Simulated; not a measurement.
C4H2N2, SMILES `N#C/C=C/C#N`, relaxed with RKS PBE-D4/def2-SVP from a rough embedded geometry. The force threshold is 0.03 eV/Å; the program also tests the step.

The species carries charge 0 and has multiplicity 1.

Start:

```xyz
8

N    -0.002   -2.338    1.824
C     0.181   -1.381    1.220
C     0.413   -0.205    0.484
C    -0.416    0.203   -0.487
C    -0.182    1.381   -1.220
N     0.008    2.343   -1.815
H     1.302    0.355    0.747
H    -1.304   -0.358   -0.753
```

| step | energy (eV) | largest force (eV/Å) | largest move (Å) |
| --- | --- | --- | --- |
| 1 | -7144.5978 | 3.168 | 0.000 |
| 2 | -7144.7374 | 0.267 | 0.051 |
| 3 | -7144.7409 | 0.055 | 0.007 |
| 4 | -7144.7409 | 0.052 | 0.010 |
| 5 | -7144.7416 | 0.008 | 0.009 |

End:

```xyz
8

N     0.001   -2.386    1.860
C     0.176   -1.407    1.235
C     0.416   -0.215    0.495
C    -0.416    0.214   -0.495
C    -0.176    1.407   -1.235
N    -0.001    2.387   -1.860
H     1.319    0.363    0.757
H    -1.319   -0.363   -0.757
```

Run time 4.8 s (4 threads of an Arm Neoverse V1 on a shared host); peak host memory 0.13 GiB.
